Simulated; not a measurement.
Cost and result up the ladder for C₆ (6 atoms). The state is a singlet with charge 0. Geometry: PBE0-D4/def2-SVP.

```
atom   x (Å)   y (Å)   z (Å)
  C1   0.672  -1.289  -0.254
  C2   0.397  -0.223  -0.994
  C3  -0.497   0.955   0.188
  C4  -0.535   0.301   1.341
  C5  -0.136   0.988  -1.087
  C6   0.101  -0.732   0.805
```

The program on 2 threads of Arm Neoverse V1 on a shared host. Times are rough, and most runs start from the orbitals of an earlier one. ωB97M-V/def2-TZVP serves as the yardstick here, not as an exact answer. Differences are given only for rows in sets of like size (and for xTB, whose basis is part of the method), since another set adds its own error. Binding counts from free atoms at the same level (C triplet; other spins of the atoms weren't run), without zero-point energy or a counterpoise term.

B3LYP takes the VWN-RPA correlation. Correlated methods freeze 6 core orbitals. The structure comes from a short search, and lower isomers may exist.

Correlated methods converge slowly with the basis.

```
                         level  functions  binding energy per atom (eV)  difference from ωB97M-V/def2-TZVP (eV)
                 MP2/def2-TZVP        186                          5.50                                    0.09
            PBE0-D4/def2-TZVPD        222                          5.58                                    0.16
           revPBE-D4/def2-TZVP        186                          5.66                                    0.25
            PBE-QIDH/def2-TZVP        186                          5.44                                    0.03
                B3LYP-D4/6-31G         54                          4.99                                       –
             PBE-D4/def2-TZVPD        222                          5.90                                    0.48
             PBE0-D4/def2-TZVP        186                          5.58                                    0.16
                      HF/6-31G         54                          2.70                                       –
          r2SCAN-D4/def2-TZVPD        222                          5.51                                    0.10
          r2SCANh-D4/def2-TZVP        186                          5.41                                    0.00
              PBE0-D4/def2-SVP         84                          5.68                                       –
             ωB97M-V/def2-TZVP        186                          5.41                                    0.00
         LDA (SPW92)/def2-TZVP        186                          6.70                                    1.29
PBE-D4/def2-TZVP (with forces)        186                          5.89                                    0.48
```

Question: Estimate how long each takes.

Answer: HF/6-31G 0.3 s; B3LYP-D4/6-31G 0.85 s; PBE0-D4/def2-SVP 1 s; LDA (SPW92)/def2-TZVP 1.2 s; revPBE-D4/def2-TZVP 2.1 s; PBE-D4/def2-TZVP (with forces) 2.6 s; MP2/def2-TZVP 2.7 s; PBE0-D4/def2-TZVP 2.9 s; PBE-D4/def2-TZVPD 3.2 s; PBE0-D4/def2-TZVPD 4 s; r2SCANh-D4/def2-TZVP 5 s; PBE-QIDH/def2-TZVP 5.5 s; r2SCAN-D4/def2-TZVPD 6.5 s; ωB97M-V/def2-TZVP 8.5 s. On shared hardware such times vary by a factor of up to 3.
